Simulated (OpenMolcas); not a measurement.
C3H4F2 (SMILES C/C(F)=C\F): the HOMO–LUMO gap, rung by rung

C3H4F2: 9 atoms, total charge 0, spin state singlet. As SMILES, `C/C(F)=C\F`. The shape is that of a PBE0-D4/def2-TZVP optimisation.

Quantity: the HOMO–LUMO gap, in eV. The values are calculated.

```json
{"level": "SVWN5/6-31G* (spherical functions)", "kind": "LDA", "program": "OpenMolcas", "value (eV)": "5.40", "CPU time": "21 s"}
{"level": "BLYP/6-31G* (spherical functions)", "kind": "GGA", "program": "OpenMolcas", "value (eV)": "5.43", "CPU time": "32 s"}
{"level": "M06-L/6-31G* (spherical functions)", "kind": "meta-GGA", "program": "OpenMolcas", "value (eV)": "5.92", "CPU time": "39 s"}
{"level": "r2SCAN/6-31G* (spherical functions)", "kind": "meta-GGA", "program": "OpenMolcas", "value (eV)": "5.94", "CPU time": "41 s"}
{"level": "BHLYP/6-31G* (spherical functions)", "kind": "global hybrid", "program": "OpenMolcas", "value (eV)": "10.25", "CPU time": "26 s"}
{"level": "M06-2X/6-31G* (spherical functions)", "kind": "hybrid meta-GGA", "program": "OpenMolcas", "value (eV)": "10.17", "CPU time": "36 s"}
{"level": "B3LYP/6-31G* (Cartesian functions)", "kind": "global hybrid", "program": "OpenMolcas", "value (eV)": "7.36", "CPU time": "35 s"}
{"level": "B2PLYP/6-31G* (spherical functions)", "kind": "double hybrid", "program": "OpenMolcas", "value (eV)": "10.53", "CPU time": "19 s"}
```

The values span 5.40 to 10.53 eV. Orbital gaps aren't excitation energies, and those of double hybrids come from the SCF part alone; they tend to grow with the share of exact exchange. CPU times are rough (shared hosts, several kinds of processor): they show what a rung costs within a factor of a few.

Hardware for the timed runs behind this: one thread of Arm Neoverse V2. The machines were shared with other jobs.
